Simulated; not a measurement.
Input file:

```yaml
crystal:
  periodic: [false, false, false]
  atoms:
    - {symbol: Ge, position_ang: [0.000034, -0.000003, -0.018730]}
    - {symbol: H, position_ang: [1.465006, 0.016889, 0.452573]}
    - {symbol: H, position_ang: [-0.748285, 1.261093, 0.448403]}
    - {symbol: H, position_ang: [-0.719150, -1.277779, 0.448837]}
basis:
  gaussian: {orbitals: cc-pVTZ}
total_charge: 1
magnetization: {spin_polarized: true, initial_magnetization: 2}
hamiltonian: {xc: {name: PBE}}
correlation: {method: rpa, electrons: outside_noble_gas}
```

```sh
$ dft run in.yaml --threads 1 --pin off --events-out ev --progress --plain --max-ram 2393MiB
```

Output:

```
505 factors; integrals over basis functions are off by at most 8.8e-4 eV
mean field evaluation 1: about -56544.8691 eV, gradient 1.1e1 eV
mean field evaluation 2: about -56544.8651 eV, gradient 1.1e1 eV
mean field evaluation 4: about -56545.3258 eV, gradient 5.9e0 eV
mean field evaluation 8: about -56545.2028 eV, gradient 7.0e0 eV
mean field evaluation 16: about -56545.6845 eV, gradient 3.7e-2 eV
mean field evaluation 32: about -56545.6394 eV, gradient 6.8e-1 eV
mean field evaluation 64: about -56545.6109 eV, gradient 2.6e0 eV
mean field -56545.68447665 eV, -2078.0155764752 hartree, gradient 7.4e-6 eV, S^2 2.003587; 7 other end points of the search recorded, 0 dependent functions left out
14 core orbitals not correlated: weight in the atoms' cores, before any rotation towards them, 0.997 or more for the frozen orbitals, at most 0.001 for the correlated occupied ones
reference -56508.57036743 eV, -2076.6516581185 hartree; 4, 2 occupied and 67, 69 virtual orbitals, 505 factors
Error: the energy between an occupied orbital and the lowest state that it is excited into in its spin channel is -0.0934 eV and must be positive: a state without a gap has no random-phase energy
```

The run gave no result to rely on (stopped by an error).

Ran on 1 thread of Intel Xeon Platinum 8488C, shared host: 6 s wall, 0.15 GiB peak host memory.
